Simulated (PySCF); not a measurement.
Constitutional and geometric isomers with formula C4H6. Isolated molecules, 0 K electronic values unless said otherwise. Strings in code marks are SMILES.

The S1 excitation (TDA) from two functionals at the same geometries (CAM-B3LYP-D3(BJ)/def2-TZVP), both in PySCF: PBE-D3(BJ)/def2-TZVP and TPSSh-D3(BJ)/def2-TZVP. Excitations are Tamm–Dancoff values on a coarser integration grid. The basis has no diffuse functions, so Rydberg states are missing or too high.

```
species              PBE-D3(BJ)/def2-TZVP (eV)  TPSSh-D3(BJ)/def2-TZVP (eV)
-------------------  -------------------------  ---------------------------
`C#CCC`                                   6.59                         6.90
`C1[C@H]2C[C@@H]12`                       6.91                         7.37
`C=C1CC1`                                 6.32                         6.63
```

Over these rows, drawn at random from the members with no instability flagged (it was tested for open shells, ions and some series alone), PBE minus TPSSh-D3(BJ): mean -0.36 eV, from -0.46 eV to -0.31 eV.
